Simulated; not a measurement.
The input, for the program:

```yaml
crystal:
  periodic: [false, false, false]
  atoms:
    - {symbol: Al, position_ang: [0.000000, 0.000000, 0.000000]}
    - {symbol: P, position_ang: [0.000000, 0.000000, 8.265000]}
basis:
  gaussian: {orbitals: cc-pVDZ}
total_charge: 1
magnetization: {spin_polarized: false, initial_magnetization: 3}
correlation: {method: ccsd_t, electrons: valence}
scf: {lower_state_search: off}
```

```sh
$ dft run in.yaml --threads 1 --pin off --events-out ev --progress --plain --max-ram 2393MiB
```

Question: Roughly how long does this take on 1 thread of Arm Neoverse V2, shared host, and how much host memory?

Answer: 0.33 s wall and 0.17 GiB.

```
these checks for a lower state are left out or cut short: stability, starts, cluster_reference, orbital_swaps, neighbouring_geometries, increment
374 factors; integrals over basis functions are off by at most 9.8e-5 eV
mean field evaluation 1: about -15847.1174 eV, gradient 5.7e0 eV
mean field evaluation 2: about -15847.1303 eV, gradient 5.7e0 eV
mean field evaluation 4: about -15847.2759 eV, gradient 7.1e-1 eV
mean field evaluation 8: about -15847.2918 eV, gradient 3.7e-1 eV
mean field evaluation 16: about -15847.2979 eV, gradient 8.6e-6 eV
mean field -15847.29790047 eV, -582.3774561580 hartree, gradient 8.6e-6 eV, S^2 3.750000; 0 other end points of the search recorded, 0 dependent functions left out
10 core orbitals not correlated: weight in the atoms' cores, before any rotation towards them, 1.000 or more for the frozen orbitals, at most 0.000 for the correlated occupied ones
reference -15847.29790047 eV, -582.3774561580 hartree; 5, 2 occupied and 21, 24 virtual orbitals, 374 factors
second order -2.40819123 eV of doubles, -0.00040840 eV of singles
cycle   1  -3.00289481 eV  change   -5.9e-1 eV  update   7.1e-2
cycle   2  -3.24916355 eV  change   -2.5e-1 eV  update   2.8e-2
cycle   3  -3.25888604 eV  change   -9.7e-3 eV  update   5.8e-3
cycle   4  -3.26061636 eV  change   -1.7e-3 eV  update   6.9e-4
cycle   5  -3.25968313 eV  change    9.3e-4 eV  update   1.1e-4
cycle   6  -3.25997895 eV  change   -3.0e-4 eV  update   2.9e-5
cycle   7  -3.25988659 eV  change    9.2e-5 eV  update   1.1e-5
cycle   8  -3.25989406 eV  change   -7.5e-6 eV  update   3.0e-6
cycle   9  -3.25990321 eV  change   -9.1e-6 eV  update   1.3e-6
cycle  10  -3.25990513 eV  change   -1.9e-6 eV  update   3.4e-7
perturbative correction -0.02756427 eV, -0.0010129682 hartree
Total energy: -15850.58536987 eV, -582.4982684299 hartree
Checks for a lower state left out: stability, starts, cluster_reference, orbital_swaps, neighbouring_geometries, increment
```
